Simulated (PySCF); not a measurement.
# CF2 (SMILES F[C]F) at FCI/STO-6G

Aim: the vertical singlet–triplet gap of CF2 at FCI/STO-6G, from 2 runs. The job is set up through a Python script.

The calculation is run with PySCF 2.14.0.

8 further runs of the same task are left out: 8 set aside as unsound or not needed.

**1. The structure to begin with**

The species is CF2 (3 atoms), meant as a singlet with charge 0. As SMILES, `F[C]F`. The coordinates come from a GFN2-xTB relaxation.

Bond lengths: F1–C2 1.320 Å, C2–F3 1.320 Å. Angles: F1–C2–F3 118.3°.

**2. A single-point energy at FCI/STO-6G**

The input, run.py:

```python
from pyscf import gto, mcscf
from pyscf import fci

mol = gto.M(
    atom='''
F      0.396940     1.032800     0.332770
C      0.326820    -0.272180     0.149730
F     -0.723760    -0.760620    -0.482500
''',
    basis='sto-6g',
    max_memory=1860,
    verbose=4,
)

hf = mol.RHF()
hf.conv_tol = 1e-10
hf.kernel()
if not hf.converged:
    hf = hf.newton().run(hf.mo_coeff, hf.mo_occ)

cas = mcscf.CASCI(hf, hf.mo_coeff.shape[-1] - 3, (mol.nelec[0] - 3, mol.nelec[1] - 3))  # full CI above the frozen core
cas.fcisolver = fci.direct_spin0.FCI(mol)  # even spin states alone
cas.kernel()
print('<S^2> = %.4f' % cas.fcisolver.spin_square(cas.ci, cas.ncas, cas.nelecas)[0])
etot = cas.e_tot
print(f'total energy: {etot:.8f} hartree')
```

Command:

```
$ OMP_NUM_THREADS=1 python run.py
```

The log of the run:

```text
PySCF version 2.14.0

[INPUT] num. atoms = 3
[INPUT] num. electrons = 24
[INPUT] charge = 0
[INPUT] spin (= nelec alpha-beta = 2S) = 0
[INPUT] symmetry False subgroup None
[INPUT] Mole.unit = angstrom
[INPUT] Symbol           X                Y                Z      unit          X                Y                Z       unit  Magmom
[INPUT]  1 F      0.396940000000   1.032800000000   0.332770000000 AA    0.750107887885   1.951709141451   0.628844162472 Bohr   0.0
[INPUT]  2 C      0.326820000000  -0.272180000000   0.149730000000 AA    0.617600292030  -0.514345656584   0.282948692631 Bohr   0.0
[INPUT]  3 F     -0.723760000000  -0.760620000000  -0.482500000000 AA   -1.367708179915  -1.437363484867  -0.911792855103 Bohr   0.0

nuclear repulsion = 62.2167725375742
number of shells = 9
number of NR pGTOs = 90
number of NR cGTOs = 15
basis = sto-6g
ecp = {}

******** <class 'pyscf.scf.hf.RHF'> ********
method = RHF
initial guess = minao
damping factor = 0
level_shift factor = 0
DIIS = <class 'pyscf.scf.diis.CDIIS'>
diis_start_cycle = 1
diis_space = 8
diis_damp = 0
SCF conv_tol = 1e-10
SCF conv_tol_grad = None
SCF max_cycles = 50
direct_scf = True
direct_scf_tol = 1e-13
Set gradient conv threshold to 1e-05
Initial guess from minao.
init E= -235.768808237934
  HOMO = -0.197048759907083  LUMO = 0.0931193609364314  gap/eV = 7.89588
cycle= 1 E= -235.506126036453  delta_E= 0.263  |g|= 0.474  |ddm|= 2.27
  HOMO = -0.334710941659321  LUMO = 0.16608259021391  gap/eV = 13.62729
cycle= 2 E= -235.59071560207  delta_E= -0.0846  |g|= 0.166  |ddm|= 0.866
  HOMO = -0.312604311742398  LUMO = 0.229550106828823  gap/eV = 14.75277
cycle= 3 E= -235.60042439112  delta_E= -0.00971  |g|= 0.0376  |ddm|= 0.196
  HOMO = -0.314774711776646  LUMO = 0.236568095931853  gap/eV = 15.00280
cycle= 4 E= -235.60190924705  delta_E= -0.00148  |g|= 0.00838  |ddm|= 0.154
  HOMO = -0.313694592013768  LUMO = 0.235841201047805  gap/eV = 14.95363
cycle= 5 E= -235.60198241235  delta_E= -7.32e-05  |g|= 0.00196  |ddm|= 0.0319
  HOMO = -0.314024348919001  LUMO = 0.236209351924729  gap/eV = 14.97262
cycle= 6 E= -235.601985215181  delta_E= -2.8e-06  |g|= 0.000334  |ddm|= 0.00482
  HOMO = -0.313920229386634  LUMO = 0.236182851911772  gap/eV = 14.96907
cycle= 7 E= -235.601985306235  delta_E= -9.11e-08  |g|= 3.75e-05  |ddm|= 0.001
  HOMO = -0.313929183101222  LUMO = 0.236194680805282  gap/eV = 14.96963
cycle= 8 E= -235.601985307257  delta_E= -1.02e-09  |g|= 4.41e-06  |ddm|= 0.000119
  HOMO = -0.313929271328092  LUMO = 0.236194496547693  gap/eV = 14.96963
cycle= 9 E= -235.601985307266  delta_E= -9.09e-12  |g|= 5.83e-07  |ddm|= 9.22e-06
  HOMO = -0.313929271098574  LUMO = 0.236194453414997  gap/eV = 14.96963
Extra cycle  E= -235.601985307267  delta_E= -6.25e-13  |g|= 1.59e-07  |ddm|= 1.05e-06
converged SCF energy = -235.601985307267

******** <class 'pyscf.mcscf.casci.CASCI'> ********
CAS (9e+9e, 12o), ncore = 3, nvir = 0
natorb = False
canonicalization = True
sorting_mo_energy = False
******** <class 'pyscf.fci.direct_spin0.FCISolver'> ********
max. cycles = 100
conv_tol = 1e-10
davidson only = False
linear dependence = 1e-14
level shift = 0.001
max iter space = 12
nroots = 1
pspace_size = 400
spin = None
Density matrix diagonal elements [1.99629823 1.99637686 1.9815758  1.97986624 1.99469702 1.96588256
 1.98384419 1.97346815 1.9386176  0.09951219 0.04965145 0.0402097 ]
CASCI converged
CASCI E = -235.723885717082  E(CI) = -86.3998965647269  S^2 = 0.0000000
<S^2> = 0.0000
total energy: -235.72388572 hartree
```

It took 1.2 s on 1 thread of Arm Neoverse V2, shared host; peak memory 0.13 GiB.

**3. The triplet**

The input, run.py:

```python
from pyscf import gto, scf, mcscf

mol = gto.M(
    atom=[
    ('F', (0.396940, 1.032800, 0.332770)),
    ('C', (0.326820, -0.272180, 0.149730)),
    ('F', (-0.723760, -0.760620, -0.482500)),
],
    charge=0,
    verbose=3,
    max_memory=1860,
    basis='sto-6g',
    spin=2,
)

mf = scf.ROHF(mol)
mf.conv_tol = 1e-10
mf.kernel()
if not mf.converged:
    mf = mf.newton().run(mf.mo_coeff, mf.mo_occ)

cas = mcscf.CASCI(mf, mf.mo_coeff.shape[-1] - 3, (mol.nelec[0] - 3, mol.nelec[1] - 3))  # full CI above the frozen core
cas.fix_spin_(ss=2.0)
cas.kernel()
e_tot = cas.e_tot
print('E = %.10f Eh' % e_tot)
```

Command:

```
$ OMP_NUM_THREADS=1 python run.py
```

The log of the run:

```text
converged SCF energy = -235.585011620924
CASCI E = -235.672075932462  E(CI) = -86.3483761021251  S^2 = 2.0000000
E = -235.6720759325 Eh
```

It took 1.2 s on 1 thread of Arm Neoverse V2, shared host; peak memory 0.12 GiB.

**4. Outcome**

Level: FCI/STO-6G, 3 core orbitals frozen.

```
                                            quantity          value
                               singlet: total energy  -235.72389 Eh
       singlet: dipole moment (Hartree–Fock density)         0.99 D
        singlet: HOMO energy (Hartree–Fock orbitals)       -8.54 eV
        singlet: LUMO energy (Hartree–Fock orbitals)        6.43 eV
      singlet: HOMO–LUMO gap (Hartree–Fock orbitals)       14.97 eV
singlet: correlation energy (3 core orbitals frozen)     -121.9 mEh
                               triplet: total energy  -235.67208 Eh
       triplet: dipole moment (Hartree–Fock density)         0.61 D
triplet: correlation energy (3 core orbitals frozen)      -87.1 mEh
    vertical energy of the triplet above the singlet       1.410 eV
```

In words: At this shape the triplet lies 1.41 eV (33 kcal/mol) above the singlet. In a minimal basis such a difference can be off by several eV, whatever the method.
